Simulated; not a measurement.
Born–Oppenheimer molecular dynamics of CH$_{7}$FSi (10 atoms, charge 0, multiplicity 1). It starts at the highest image of a converged band. Of that band: Neighbouring images differ by up to 1.4 eV, so the band resolves the path poorly. A vibrational analysis at the climbing image gives one clearly imaginary mode, 797i cm⁻¹: a first-order saddle point.

These are results of RKS PBE-D4/def2-SVPD, not measurements.

```
ensemble                      : NVE (velocity Verlet)
time step                     : 0.5 fs
steps asked                   : 200
starting velocities drawn for : 100 K
seed                          : 2366
```

First frame:

```xyz
10
Properties=species:S:1:pos:R:3
Si -0.212 0.127 0.026
C -0.057 0.004 2.183
H -0.748 -0.097 3.053
H 0.619 -0.868 2.219
H 0.494 0.948 2.330
H 1.302 0.230 0.064
H -0.628 1.437 -0.564
H -0.449 -1.142 -0.729
F -2.109 -0.047 0.679
H -1.203 -0.038 1.563
```

What does the run give?

All steps were run.

| Property | Result |
| --- | --- |
| steps done | 200 |
| time covered | 100 fs |
| mean temperature over the second half | 2123 K |
| spread of the potential energy over the second half | 12.7 meV per atom |
| mean potential energy of the second half above the start | -209.1 meV per atom |

The conserved energy stayed within 0.14 meV per atom of its start (net change 0.092 meV per atom), so the integration is sound. The kinetic energy rose, since the run started high on the potential surface and went downhill. It ends in pieces (CH4 + FH3Si), so much of that is their flight and rotation, not heat. A run of 0.1 ps of so small a system gives no equilibrium averages. The orbitals stay closed-shell, which can raise the energy where a bond breaks towards radicals; this wasn't checked here.

What happens to the structure?

Between its relaxed ends the band would form Si1–F9, C2–H10 and break Si1–C2, F9–H10. These pairs go: Si1–F9 2.01 → 1.61 Å, C2–H10 1.30 → 1.09 Å, Si1–C2 2.17 → 5.87 Å, F9–H10 1.27 → 5.09 Å. In the last frame they stand as after the step (other bonds may differ from the relaxed reactants and products). It ends as CH4 + FH3Si. Pairs count as bonded within 1.25 times the sum of covalent radii (0.12 Å more for H–H). The details hang on the random start.

How do temperature and energy run in time?


```csv
time (fs),T (K),potential energy less start (eV),conserved less start (meV/atom)
0.0,100,0.000,0.00
8.0,27,0.077,0.11
16.0,87,0.014,0.03
24.0,148,-0.049,0.10
32.0,451,-0.363,0.04
40.0,1004,-0.934,0.07
48.0,1583,-1.533,0.03
56.0,2063,-2.030,0.06
64.0,2196,-2.167,0.05
72.0,2070,-2.037,0.08
80.0,2202,-2.173,0.05
88.0,2233,-2.206,0.03
96.0,2052,-2.017,0.10
```

Run time: 3.1 min on 4 threads of Arm Neoverse V1, on a shared host, peak memory 0.14 GiB.
